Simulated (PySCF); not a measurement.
Molecule: `[SiH3]O`, H$_{4}$OSi.

Geometry (Å), atoms numbered from 1 in this order:
```xyz
6

O     1.145   -0.507   -0.362
Si   -0.392    0.029   -0.011
H     1.872   -0.059    0.079
H    -0.722   -0.128    1.441
H    -1.319   -0.804   -0.823
H    -0.577    1.472   -0.367
```

Spin–spin couplings on one PBE0-D3(BJ)/def2-SVP geometry, PySCF 2.14.0 with density-fitted response routines, gas phase, non-relativistic, equivalent pairs averaged; isotopes ²⁹Si, ¹H, ¹⁷O; basis pcJ-1.

Task: How do the couplings (Hz) change with the functional? Times are CPU seconds on shared hosts with different chips, so compare them loosely.

Result: 
```tsv
functional	functions	¹J(Si2,H4)	¹J(O1,H3)	²J(H4,H5)	²J(O1,H4)	²J(Si2,H3)	³J(H3,H4)	core-s
HF	98	-264.6	-113.6	11.0	-10.6	8.2	2.3	2.4
LDA	98	-186.9	-74.9	10.0	-6.1	-0.5	2.6	2.7
PBE	98	-206.7	-76.6	11.1	-7.4	0.2	3.2	4.3
KT2	98	-234.1	-76.5	14.3	-7.6	1.8	3.8	4.6
B3LYP	98	-231.3	-86.9	15.0	-8.5	1.3	3.3	3.4
PBE0	98	-214.6	-83.0	10.7	-7.8	1.7	3.0	4.4
B97-2	98	-226.5	-83.3	11.6	-7.3	1.2	2.6	4.2
BHandHLYP	98	-243.7	-97.0	15.7	-9.6	3.5	3.0	4.5
CAM-B3LYP	98	-227.6	-87.9	15.4	-8.5	1.6	3.2	5.6
```

Hardware for the timed runs behind this: one thread of Arm Neoverse V1 (where recorded). Some machines were shared with other jobs.
